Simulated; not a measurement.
A short molecular-dynamics run on C4H5F, SMILES `C=C1CC1F`.

```yaml
crystal:
  periodic: [false, false, false]
  atoms:
    - {symbol: C, position_ang: [-1.121415, 0.444404, 1.173961]}
    - {symbol: C, position_ang: [-0.203028, 0.095512, 0.301021]}
    - {symbol: C, position_ang: [0.661124, -0.945531, -0.269310]}
    - {symbol: C, position_ang: [0.595856, 0.443825, -0.860057]}
    - {symbol: F, position_ang: [-0.016648, 0.604549, -2.069709]}
    - {symbol: H, position_ang: [-1.562978, 1.434893, 1.155135]}
    - {symbol: H, position_ang: [-1.472291, -0.247302, 1.932505]}
    - {symbol: H, position_ang: [0.169982, -1.734584, -0.831795]}
    - {symbol: H, position_ang: [1.575581, -1.245392, 0.233935]}
    - {symbol: H, position_ang: [1.456917, 1.098326, -0.762887]}
basis:
  gaussian: {orbitals: def2-SVP}
hamiltonian: {xc: {name: r2SCAN}}
md: {timestep: 2 fs, n_steps: 30, ensemble: nvt_nose_hoover, temperature: 300, initial_velocities: maxwell_boltzmann, seed: 308}
```

```sh
$ dft run in.yaml --threads 2 --pin off --events-out ev --progress --plain --max-ram 4352MiB
```

| step | time (fs) | potential energy (eV) | kinetic (eV) | T (K) | conserved (eV) |
| --- | --- | --- | --- | --- | --- |
| 0 | 0.0 | -6935.0868 | 0.3102 | 300 | -6934.7766 |
| 1 | 2.0 | -6934.9492 | 0.2138 | 207 | -6934.7353 |
| 2 | 4.0 | -6934.8811 | 0.1463 | 141 | -6934.7349 |
| 3 | 6.0 | -6934.9162 | 0.1508 | 146 | -6934.7656 |
| 4 | 8.0 | -6934.7540 | 0.0477 | 46 | -6934.7065 |
| 5 | 10.0 | -6934.9351 | 0.1636 | 158 | -6934.7719 |
| 6 | 12.0 | -6934.8863 | 0.1498 | 145 | -6934.7373 |
| 7 | 14.0 | -6934.9013 | 0.1658 | 160 | -6934.7367 |
| 8 | 16.0 | -6935.0108 | 0.2440 | 236 | -6934.7686 |
| 9 | 18.0 | -6934.8656 | 0.1505 | 146 | -6934.7175 |
| 10 | 20.0 | -6934.9706 | 0.2022 | 196 | -6934.7715 |
| 11 | 22.0 | -6934.8826 | 0.1445 | 140 | -6934.7418 |
| 12 | 24.0 | -6934.8329 | 0.1027 | 99 | -6934.7344 |
| 13 | 26.0 | -6934.9450 | 0.1847 | 179 | -6934.7653 |
| 14 | 28.0 | -6934.8544 | 0.1338 | 129 | -6934.7263 |
| 15 | 30.0 | -6934.9634 | 0.2014 | 195 | -6934.7687 |
| 16 | 32.0 | -6934.9302 | 0.1883 | 182 | -6934.7497 |
| 17 | 34.0 | -6934.8592 | 0.1312 | 127 | -6934.7369 |
| 18 | 36.0 | -6934.9399 | 0.1850 | 179 | -6934.7648 |
| 19 | 38.0 | -6934.8311 | 0.1075 | 104 | -6934.7346 |
| 20 | 40.0 | -6934.8903 | 0.1423 | 138 | -6934.7600 |
| 21 | 42.0 | -6934.9233 | 0.1810 | 175 | -6934.7556 |
| 22 | 44.0 | -6934.8741 | 0.1512 | 146 | -6934.7377 |
| 23 | 46.0 | -6934.9857 | 0.2389 | 231 | -6934.7633 |
| 24 | 48.0 | -6934.9274 | 0.1969 | 190 | -6934.7490 |
| 25 | 50.0 | -6934.8994 | 0.1684 | 163 | -6934.7513 |
| 26 | 52.0 | -6934.9078 | 0.1707 | 165 | -6934.7591 |
| 27 | 54.0 | -6934.8045 | 0.0936 | 91 | -6934.7343 |
| 28 | 56.0 | -6934.9066 | 0.1739 | 168 | -6934.7575 |
| 29 | 58.0 | -6934.9030 | 0.1739 | 168 | -6934.7560 |
| 30 | 60.0 | -6934.8895 | 0.1764 | 171 | -6934.7421 |

Velocities are drawn at the set temperature; a run this short doesn't reach equilibrium.

Frames (Å, forces in eV/Å):

```xyz
10
time=0.0 fs
C    -1.121    0.444    1.174   -0.321    0.099    0.312
C    -0.203    0.096    0.301    0.350   -0.100   -0.298
C     0.661   -0.946   -0.269   -0.008    0.120    0.033
C     0.596    0.444   -0.860   -0.181   -0.076   -0.209
F    -0.017    0.605   -2.070   -0.075    0.018   -0.133
H    -1.563    1.435    1.155   -0.151    0.346   -0.001
H    -1.472   -0.247    1.933   -0.132   -0.239    0.265
H     0.170   -1.735   -0.832   -0.177   -0.289   -0.215
H     1.576   -1.245    0.234    0.337   -0.137    0.193
H     1.457    1.098   -0.763    0.357    0.259    0.053
10
time=2.0 fs
C    -1.122    0.436    1.168   -0.465    1.166    0.119
C    -0.190    0.090    0.301   -0.390    0.352    0.068
C     0.647   -0.940   -0.260    1.205   -2.346   -0.597
C     0.603    0.451   -0.869   -0.826   -0.647    0.145
F    -0.018    0.606   -2.069   -0.054    0.123   -0.272
H    -1.584    1.445    1.148    0.268   -0.393   -0.084
H    -1.465   -0.211    1.958   -0.166   -0.558    0.358
H     0.139   -1.815   -0.838    0.748    1.515    0.836
H     1.614   -1.274    0.247   -1.094    0.381   -0.504
H     1.425    1.130   -0.732    0.775    0.405   -0.069
10
time=4.0 fs
C    -1.123    0.432    1.162   -0.530    0.891    0.583
C    -0.178    0.086    0.301   -1.064    0.765    0.409
C     0.636   -0.941   -0.253    1.874   -2.641   -0.844
C     0.608    0.457   -0.878   -0.359   -0.368    0.670
F    -0.020    0.608   -2.068   -0.045    0.195   -0.376
H    -1.595    1.441    1.138    0.352   -0.467   -0.129
H    -1.465   -0.195    1.997    0.098   -0.221   -0.286
H     0.137   -1.838   -0.813    0.689    1.675    0.769
H     1.611   -1.288    0.241   -1.149    0.464   -0.469
H     1.424    1.178   -0.704    0.135   -0.293   -0.325
10
time=6.0 fs
C    -1.127    0.431    1.157   -0.148   -0.025    0.874
C    -0.170    0.085    0.302   -1.370    0.940    0.514
C     0.632   -0.952   -0.248    1.720   -0.490   -0.623
C     0.612    0.461   -0.885   -0.051   -0.215    1.144
F    -0.022    0.610   -2.068   -0.036    0.225   -0.421
H    -1.593    1.418    1.123    0.055    0.172   -0.136
H    -1.461   -0.189    2.026    0.252    0.040   -0.769
H     0.161   -1.797   -0.757   -0.301    0.135   -0.320
H     1.564   -1.284    0.217    0.223    0.072    0.247
H     1.427    1.214   -0.689   -0.345   -0.854   -0.509
10
time=8.0 fs
C    -1.130    0.430    1.156    0.368   -0.355    0.536
C    -0.166    0.086    0.305   -1.239    0.818    0.346
C     0.633   -0.963   -0.245    1.359    2.621   -0.020
C     0.616    0.464   -0.887   -0.454   -0.664    1.282
F    -0.024    0.612   -2.069   -0.010    0.213   -0.381
H    -1.588    1.402    1.103   -0.227    0.685   -0.098
H    -1.447   -0.180    2.024    0.103   -0.124   -0.537
H     0.173   -1.751   -0.715   -1.608   -2.042   -1.697
H     1.525   -1.277    0.202    1.810   -0.443    1.025
H     1.417    1.218   -0.693   -0.102   -0.708   -0.456
10
time=10.0 fs
C    -1.133    0.427    1.156    0.406    0.632   -0.199
C    -0.166    0.090    0.310   -0.822    0.558    0.035
C     0.638   -0.967   -0.243    1.033    0.769   -0.494
C     0.618    0.466   -0.886   -1.306   -1.416    1.034
F    -0.026    0.616   -2.071    0.038    0.158   -0.256
H    -1.593    1.413    1.079   -0.077    0.194    0.038
H    -1.429   -0.177    2.003   -0.228   -0.546    0.187
H     0.124   -1.782   -0.737   -0.312   -0.189   -0.479
H     1.556   -1.287    0.227    0.612   -0.155    0.355
H     1.403    1.194   -0.714    0.655   -0.007   -0.222
10
time=12.0 fs
C    -1.134    0.427    1.156    0.016    1.360   -0.300
C    -0.169    0.096    0.314   -0.213    0.178   -0.341
C     0.647   -0.968   -0.242    0.927   -1.057   -0.625
C     0.616    0.462   -0.882   -1.469   -1.516    0.689
F    -0.029    0.619   -2.074    0.086    0.059   -0.066
H    -1.600    1.430    1.056    0.140   -0.470    0.224
H    -1.420   -0.194    1.988   -0.351   -0.513    0.353
H     0.063   -1.821   -0.777    1.037    1.443    0.704
H     1.610   -1.303    0.265   -1.020    0.284   -0.574
H     1.415    1.170   -0.744    0.846    0.231   -0.064
10
time=14.0 fs
C    -1.136    0.430    1.155   -0.344    0.724    0.428
C    -0.172    0.103    0.317    0.351   -0.200   -0.600
C     0.658   -0.972   -0.243    0.430   -0.901   -0.447
C     0.609    0.454   -0.875   -0.412   -0.638    0.342
F    -0.030    0.622   -2.076    0.114   -0.072    0.156
H    -1.601    1.430    1.042    0.050   -0.436    0.324
H    -1.424   -0.231    1.987   -0.164    0.142   -0.270
H     0.042   -1.805   -0.791    1.275    1.419    0.876
H     1.625   -1.309    0.281   -1.271    0.332   -0.798
H     1.458    1.155   -0.777   -0.031   -0.369   -0.010
10
time=16.0 fs
C    -1.138    0.437    1.155   -0.183   -0.412    0.782
C    -0.174    0.109    0.318    0.602   -0.429   -0.558
C     0.672   -0.979   -0.245   -0.301    1.034   -0.085
C     0.601    0.444   -0.867    0.599    0.069   -0.142
F    -0.032    0.626   -2.079    0.124   -0.212    0.369
H    -1.601    1.413    1.040   -0.284    0.211    0.295
H    -1.435   -0.263    1.976   -0.031    0.575   -0.590
H     0.069   -1.735   -0.771    0.299   -0.095    0.029
H     1.592   -1.301    0.267   -0.089   -0.042   -0.229
H     1.501    1.126   -0.810   -0.734   -0.698    0.130
10
time=18.0 fs
C    -1.141    0.441    1.158    0.216   -0.666    0.260
C    -0.175    0.113    0.318    0.500   -0.482   -0.221
C     0.684   -0.983   -0.248   -0.792    3.608    0.475
C     0.595    0.434   -0.860    0.835    0.171   -0.686
F    -0.033    0.629   -2.080    0.118   -0.332    0.533
H    -1.612    1.404    1.050   -0.408    0.530    0.225
H    -1.447   -0.272    1.942   -0.124    0.342   -0.178
H     0.108   -1.668   -0.750   -1.413   -2.268   -1.402
H     1.555   -1.296    0.244    1.645   -0.576    0.695
H     1.516    1.070   -0.838   -0.578   -0.328    0.299
10
time=20.0 fs
C    -1.143    0.444    1.161    0.321    0.311   -0.657
C    -0.173    0.116    0.317    0.194   -0.409    0.261
C     0.693   -0.975   -0.249   -1.494    1.498   -0.078
C     0.591    0.425   -0.854    0.306   -0.074   -1.188
F    -0.034    0.631   -2.080    0.116   -0.408    0.622
H    -1.638    1.416    1.068   -0.049   -0.011    0.177
H    -1.463   -0.269    1.901   -0.335   -0.292    0.562
H     0.093   -1.687   -0.782   -0.250   -0.895   -0.313
H     1.581   -1.312    0.247    0.851   -0.239    0.236
H     1.508    1.001   -0.854    0.340    0.519    0.378
10
time=22.0 fs
C    -1.144    0.448    1.163    0.031    0.595   -0.692
C    -0.171    0.118    0.316   -0.101   -0.310    0.641
C     0.698   -0.963   -0.250   -1.276   -1.455   -0.323
C     0.589    0.415   -0.853    0.192    0.115   -1.517
F    -0.035    0.632   -2.080    0.131   -0.436    0.651
H    -1.667    1.427    1.093    0.316   -0.473    0.073
H    -1.493   -0.276    1.881   -0.214   -0.279    0.536
H     0.068   -1.741   -0.827    1.071    0.821    0.967
H     1.639   -1.337    0.260   -0.881    0.483   -0.681
H     1.513    0.952   -0.856    0.732    0.938    0.344
10
time=24.0 fs
C    -1.146    0.454    1.162   -0.329   -0.358    0.038
C    -0.170    0.118    0.318   -0.244   -0.208    0.728
C     0.699   -0.955   -0.253   -0.960   -2.426   -0.254
C     0.587    0.406   -0.856    1.207    0.972   -1.473
F    -0.036    0.633   -2.077    0.151   -0.431    0.616
H    -1.683    1.420    1.121    0.336   -0.265   -0.086
H    -1.531   -0.295    1.882    0.244    0.349   -0.120
H     0.084   -1.764   -0.835    1.117    1.134    1.141
H     1.664   -1.345    0.246   -1.317    0.731   -0.822
H     1.547    0.939   -0.845   -0.204    0.503    0.233
10
time=26.0 fs
C    -1.148    0.458    1.161   -0.263   -1.285    0.386
C    -0.169    0.118    0.322   -0.173   -0.111    0.460
C     0.697   -0.954   -0.256   -0.901   -1.124    0.027
C     0.589    0.400   -0.864    1.762    1.460   -0.907
F    -0.036    0.632   -2.074    0.152   -0.390    0.482
H    -1.686    1.402    1.145    0.099    0.363   -0.225
H    -1.559   -0.300    1.879    0.492    0.560   -0.371
H     0.143   -1.743   -0.798    0.050    0.026    0.267
H     1.639   -1.324    0.201   -0.284    0.412   -0.176
H     1.573    0.946   -0.825   -0.934    0.089    0.056
10
time=28.0 fs
C    -1.151    0.459    1.162   -0.009   -1.053    0.054
C    -0.169    0.118    0.328    0.073   -0.073   -0.039
C     0.691   -0.958   -0.259   -1.068    1.737    0.543
C     0.596    0.398   -0.876    1.144    1.180   -0.061
F    -0.036    0.631   -2.069    0.115   -0.298    0.248
H    -1.686    1.399    1.162    0.054    0.570   -0.298
H    -1.569   -0.284    1.861    0.310    0.079    0.036
H     0.204   -1.721   -0.752   -1.560   -2.043   -1.223
H     1.602   -1.287    0.149    1.630   -0.210    0.850
H     1.563    0.955   -0.803   -0.688    0.111   -0.110
10
time=30.0 fs
C    -1.154    0.456    1.163    0.096    0.157   -0.528
C    -0.168    0.117    0.333    0.295   -0.049   -0.484
C     0.683   -0.956   -0.261   -0.949    0.421    0.032
C     0.608    0.400   -0.887   -0.284    0.446    0.615
F    -0.036    0.629   -2.064    0.045   -0.165   -0.044
H    -1.683    1.417    1.166    0.318    0.067   -0.301
H    -1.567   -0.264    1.844   -0.085   -0.608    0.664
H     0.206   -1.778   -0.752   -0.759   -0.697   -0.459
H     1.628   -1.258    0.130    1.022   -0.089    0.685
H     1.526    0.969   -0.785    0.300    0.516   -0.181
10
time=32.0 fs
C    -1.157    0.453    1.162   -0.067    0.450   -0.388
C    -0.167    0.116    0.337    0.366   -0.046   -0.735
C     0.671   -0.952   -0.262    0.291   -1.856   -0.246
C     0.618    0.404   -0.896   -1.085    0.051    1.067
F    -0.036    0.627   -2.060   -0.057   -0.036   -0.322
H    -1.669    1.439    1.160    0.431   -0.355   -0.224
H    -1.568   -0.268    1.853   -0.058   -0.404    0.478
H     0.178   -1.861   -0.770    0.452    1.352    0.648
H     1.693   -1.232    0.137   -1.020    0.264   -0.062
H     1.501    1.003   -0.774    0.746    0.581   -0.216
10
time=34.0 fs
C    -1.160    0.452    1.159   -0.076   -0.370    0.162
C    -0.164    0.115    0.338    0.272   -0.057   -0.791
C     0.660   -0.955   -0.264    1.098   -1.971   -0.119
C     0.625    0.408   -0.902   -0.619    0.437    1.455
F    -0.036    0.625   -2.055   -0.176    0.056   -0.535
H    -1.637    1.446    1.144    0.198   -0.219   -0.098
H    -1.571   -0.287    1.881    0.251    0.365   -0.254
H     0.168   -1.893   -0.764    0.704    1.752    0.775
H     1.719   -1.197    0.141   -1.692    0.174   -0.279
H     1.505    1.059   -0.771    0.039   -0.168   -0.317
10
time=36.0 fs
C    -1.163    0.450    1.158    0.421   -1.007    0.162
C    -0.161    0.114    0.337    0.053   -0.052   -0.695
C     0.653   -0.964   -0.267    1.147   -0.051    0.288
C     0.630    0.413   -0.904   -0.287    0.696    1.603
F    -0.036    0.623   -2.052   -0.269    0.107   -0.641
H    -1.598    1.445    1.125   -0.163    0.222    0.028
H    -1.565   -0.293    1.898    0.284    0.640   -0.531
H     0.184   -1.858   -0.727    0.057    0.472    0.020
H     1.681   -1.154    0.135   -0.762   -0.218    0.078
H     1.510    1.109   -0.780   -0.481   -0.808   -0.312
10
time=38.0 fs
C    -1.165    0.444    1.156    1.031   -0.437   -0.537
C    -0.157    0.113    0.334   -0.214   -0.046   -0.500
C     0.649   -0.973   -0.269    0.504    3.056    0.739
C     0.634    0.421   -0.900   -0.671    0.336    1.373
F    -0.036    0.621   -2.050   -0.312    0.119   -0.621
H    -1.566    1.453    1.107   -0.280    0.212    0.136
H    -1.547   -0.273    1.896   -0.048    0.168   -0.090
H     0.203   -1.804   -0.689   -1.203   -1.933   -1.276
H     1.613   -1.120    0.132    1.404   -0.706    0.915
H     1.496    1.128   -0.801   -0.211   -0.769   -0.140
10
time=40.0 fs
C    -1.164    0.437    1.154    1.331    0.845   -1.296
C    -0.154    0.111    0.329   -0.485   -0.004   -0.213
C     0.647   -0.972   -0.268   -0.026    1.932    0.159
C     0.636    0.430   -0.892   -1.466   -0.412    0.822
F    -0.038    0.620   -2.050   -0.305    0.099   -0.499
H    -1.543    1.469    1.094   -0.174   -0.260    0.219
H    -1.532   -0.248    1.889   -0.432   -0.513    0.557
H     0.176   -1.825   -0.701   -0.478   -0.767   -0.681
H     1.599   -1.112    0.163    1.407   -0.790    0.844
H     1.475    1.117   -0.828    0.629   -0.131    0.088
10
time=42.0 fs
C    -1.158    0.433    1.146    0.910    0.973   -0.788
C    -0.153    0.110    0.323   -0.619    0.007    0.051
C     0.645   -0.965   -0.267    0.938   -0.678    0.095
C     0.633    0.437   -0.881   -1.529   -0.683    0.172
F    -0.040    0.618   -2.050   -0.254    0.067   -0.305
H    -1.528    1.475    1.089   -0.134   -0.433    0.229
H    -1.533   -0.242    1.905   -0.264   -0.291    0.206
H     0.130   -1.874   -0.738    0.763    1.272    0.422
H     1.638   -1.135    0.228   -0.724   -0.420   -0.303
H     1.477    1.102   -0.851    0.913    0.186    0.221
10
time=44.0 fs
C    -1.149    0.432    1.137    0.158    0.213    0.432
C    -0.153    0.108    0.318   -0.548   -0.053    0.190
C     0.645   -0.960   -0.265    1.428   -1.579    0.300
C     0.626    0.442   -0.869   -0.309   -0.128   -0.451
F    -0.042    0.617   -2.051   -0.160    0.035   -0.071
H    -1.517    1.464    1.093   -0.229   -0.088    0.155
H    -1.544   -0.247    1.928    0.179    0.306   -0.610
H     0.113   -1.876   -0.760    1.017    1.642    0.690
H     1.650   -1.175    0.281   -1.559   -0.072   -0.920
H     1.515    1.094   -0.866    0.022   -0.276    0.284
10
time=46.0 fs
C    -1.140    0.432    1.128   -0.366   -0.078    1.076
C    -0.155    0.107    0.313   -0.324   -0.137    0.174
C     0.651   -0.961   -0.262    1.208   -0.563    0.527
C     0.617    0.447   -0.859    0.809    0.179   -0.913
F    -0.045    0.616   -2.052   -0.038    0.003    0.154
H    -1.515    1.450    1.103   -0.297    0.308    0.043
H    -1.549   -0.240    1.928    0.318    0.331   -0.761
H     0.136   -1.814   -0.755    0.282    0.442    0.075
H     1.602   -1.217    0.299   -0.842    0.039   -0.697
H     1.554    1.075   -0.870   -0.750   -0.523    0.322
10
time=48.0 fs
C    -1.132    0.431    1.123   -0.600    0.699    0.836
C    -0.159    0.105    0.309   -0.039   -0.205    0.052
C     0.660   -0.963   -0.258    0.228    1.950    0.532
C     0.611    0.453   -0.852    1.016   -0.158   -1.083
F    -0.048    0.614   -2.053    0.097   -0.032    0.325
H    -1.525    1.448    1.115   -0.154    0.202   -0.068
H    -1.541   -0.221    1.898    0.028   -0.300   -0.073
H     0.169   -1.735   -0.747   -1.166   -1.722   -1.252
H     1.522   -1.257    0.290    1.226   -0.295    0.442
H     1.564    1.035   -0.862   -0.636   -0.139    0.288
10
time=50.0 fs
C    -1.126    0.432    1.121   -0.720    1.592    0.405
C    -0.162    0.102    0.305    0.150   -0.177   -0.007
C     0.670   -0.958   -0.252   -1.253    1.103   -0.570
C     0.608    0.457   -0.848    0.378   -0.810   -1.059
F    -0.051    0.613   -2.053    0.241   -0.056    0.419
H    -1.540    1.453    1.124    0.068   -0.138   -0.145
H    -1.532   -0.213    1.866   -0.316   -0.896    0.663
H     0.157   -1.722   -0.787   -0.664   -0.890   -0.692
H     1.489   -1.310    0.298    1.850   -0.391    0.806
H     1.549    0.991   -0.843    0.266    0.663    0.179
10
time=52.0 fs
C    -1.122    0.439    1.120   -1.096    0.978    0.918
C    -0.165    0.099    0.300    0.139   -0.053    0.089
C     0.676   -0.951   -0.248   -0.755   -1.751   -0.746
C     0.606    0.460   -0.848    0.192   -0.990   -0.968
F    -0.053    0.612   -2.053    0.366   -0.049    0.435
H    -1.553    1.453    1.128    0.119   -0.162   -0.157
H    -1.535   -0.239    1.859   -0.050   -0.373    0.230
H     0.120   -1.743   -0.854    0.604    0.810    0.699
H     1.526   -1.377    0.337   -0.143    0.560   -0.544
H     1.545    0.971   -0.816    0.625    1.031    0.045
10
time=54.0 fs
C    -1.122    0.449    1.122   -1.119   -0.416    1.362
C    -0.168    0.095    0.296   -0.072    0.148    0.316
C     0.680   -0.948   -0.246   -0.232   -2.661   -0.655
C     0.605    0.459   -0.850    1.192   -0.423   -0.673
F    -0.055    0.610   -2.051    0.442   -0.036    0.374
H    -1.561    1.447    1.125   -0.021    0.152   -0.113
H    -1.540   -0.280    1.861    0.329    0.489   -0.429
H     0.107   -1.733   -0.894    0.940    1.101    1.131
H     1.558   -1.424    0.356   -1.137    1.111   -1.184
H     1.565    0.991   -0.788   -0.323    0.536   -0.130
10
time=56.0 fs
C    -1.125    0.458    1.129   -0.565   -1.074    0.888
C    -0.171    0.092    0.293   -0.295    0.397    0.497
C     0.683   -0.955   -0.247   -0.132   -1.332   -0.460
C     0.608    0.457   -0.855    1.737    0.012   -0.136
F    -0.055    0.609   -2.049    0.466   -0.036    0.248
H    -1.571    1.447    1.119   -0.105    0.299   -0.048
H    -1.533   -0.302    1.846    0.277    0.701   -0.369
H     0.129   -1.680   -0.891    0.322    0.132    0.474
H     1.546   -1.428    0.329   -0.701    0.888   -0.810
H     1.572    1.032   -0.765   -1.003    0.013   -0.283
10
time=58.0 fs
C    -1.130    0.463    1.138    0.171   -0.441   -0.292
C    -0.174    0.090    0.292   -0.322    0.563    0.499
C     0.686   -0.966   -0.248   -0.704    1.784   -0.216
C     0.616    0.455   -0.861    1.107   -0.103    0.406
F    -0.055    0.607   -2.046    0.449   -0.048    0.090
H    -1.584    1.458    1.110    0.029   -0.028    0.026
H    -1.515   -0.298    1.817   -0.186    0.115    0.382
H     0.163   -1.622   -0.870   -1.026   -1.648   -1.099
H     1.508   -1.397    0.271    1.181   -0.135    0.509
H     1.541    1.073   -0.752   -0.697   -0.058   -0.306
10
time=60.0 fs
C    -1.135    0.467    1.146    0.640    0.270   -1.182
C    -0.179    0.090    0.292   -0.166    0.573    0.391
C     0.686   -0.971   -0.251   -1.722    2.192   -1.013
C     0.628    0.452   -0.865   -0.313   -0.620    0.662
F    -0.054    0.605   -2.043    0.398   -0.056   -0.068
H    -1.596    1.468    1.103    0.165   -0.335    0.096
H    -1.504   -0.289    1.802   -0.553   -0.446    0.977
H     0.159   -1.627   -0.891   -0.685   -1.260   -0.747
H     1.514   -1.372    0.232    1.946   -0.629    1.061
H     1.483    1.113   -0.752    0.291    0.311   -0.176
```

Hardware: 2 threads of an Intel Xeon Platinum 8259CL on a shared host. Wall time 91 s, peak host memory 0.22 GiB.
